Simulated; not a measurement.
Wavefunction ladder for `C/C(F)=C/F`

Cartesian coordinates in Å:
```
C 0.458 0.885 -0.602
C 0.272 -0.294 0.269
F 1.403 -0.765 0.811
C -0.880 -0.889 0.537
F -0.963 -1.953 1.336
H 0.904 1.710 -0.039
H 1.128 0.646 -1.432
H -0.497 1.216 -1.009
H -1.825 -0.556 0.130
```

Charge 0, multiplicity 1. Geometry: relaxed with PBE0-D4/def2-TZVP. Frozen core, restricted reference. CBS rows extrapolate triple and quadruple zeta; past MP2 they add the triple-zeta difference.

| basis | HF (Eh) | MP2 corr. |
| --- | --- | --- |
| def2-TZVPP | -314.90694 | -0.98300 |
| def2-QZVPP | -314.92115 | -1.06300 |

(1) Estimate the CCSD correlation energy and the (T) correction in each basis where they were run (hartree).

Results:

(1) 
| basis | CCSD corr. | (T) |
| --- | --- | --- |
| def2-TZVPP | -1.00866 | -0.03703 |
| CBS(def2) | -1.14792 | as TZ |

Wall times of runs on this molecule (9 atoms): PBE0-D4/def2-TZVPP single point, 2.3 s; PBE0-D4/def2-TZVP relaxation, 18 s; MP2/def2-QZVPP single point, 25 s. They ran on 2 threads (processor not recorded). The program was a development build.
